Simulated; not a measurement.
Breaking the N1–H2 bond and 2 like it together in NH3 (SMILES N) (multiplicity 1 held, fragments rigid). Energies count from the point at 1.014 Å.
Geometry at that point (charge 0, multiplicity 1):
```xyz
4

N      0.0004    -0.0009     0.1116
H     -0.5856    -0.7374    -0.2646
H     -0.3489     0.8782    -0.2523
H      0.9319    -0.1345    -0.2646
```

R- and RO- levels are restricted; in cc, def2 and unpolarised 6-31G sets they are followed outwards from rest. Active spaces are followed from a long bond inwards. Curves can end on different states.

Frozen-core correlation.

Codes used: unnamed code (Gaussian basis) for Hartree–Fock, density functionals and correlated methods. Values without a source in brackets are computed.

R-PBE/cc-pVTZ gives 413.10 kcal/mol for the energy at R = 3.243 Å.

### Question
Predict the shift from PBE, with its sign, for: R-r2SCAN/cc-pVTZ, R-B3LYP/cc-pVTZ, R-wB97X-V/cc-pVTZ, R-MP2/cc-pVTZ, R-CCSD(T)/cc-pVTZ, SC-NEVPT2 on CASSCF(6,6)/cc-pVTZ, FIC-MRCISD+Q on CASSCF(6,6)/cc-pVTZ.

### Answer
R-r2SCAN/cc-pVTZ 30.36; R-B3LYP/cc-pVTZ 39.58; R-wB97X-V/cc-pVTZ 112.56; R-MP2/cc-pVTZ -148.11; R-CCSD(T)/cc-pVTZ -481.97; SC-NEVPT2 on CASSCF(6,6)/cc-pVTZ -134.70; FIC-MRCISD+Q on CASSCF(6,6)/cc-pVTZ -126.28 kcal/mol. 3 of 7 lie above PBE; the widest gap is to R-CCSD(T)/cc-pVTZ. That curve has turned over and here lies below its own energy at 1.014 Å, which is a failure of restricted coupled cluster at stretched bonds and not the true energy of breaking them.

Doubts at one or more of the structures used: a restricted determinant that unrestricted orbitals would lower (R-PBE/cc-pVTZ, R-r2SCAN/cc-pVTZ, R-B3LYP/cc-pVTZ, R-wB97X-V/cc-pVTZ, R-MP2/cc-pVTZ, R-CCSD(T)/cc-pVTZ); other coupled-cluster roots lie near (R-CCSD(T)/cc-pVTZ); T1 above 0.05 (R-CCSD(T)/cc-pVTZ).

The program is a first-principles code.
